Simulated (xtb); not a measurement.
The xtb input for a single point on NO in a quartet state (three unpaired electrons). This is an excited state; the ground state is a doublet:
```
$ xtb mol.xyz --gfn 1 --chrg 0 --uhf 3 --json

# file mol.xyz
2

N     -0.00000000    -0.00000000    -0.69049269
O      0.00000000     0.00000000     0.60418110
```

### Question
What are the computed Mulliken partial charges in atom order (xtb with GFN1-xTB)?

### Answer
N1 0.21, O2 -0.21

### Question
What dipole moment does GFN1-xTB give?

### Answer
1.47 D

### Question
Give the total energy at the level GFN1-xTB.

### Answer
-7.521364 Ha
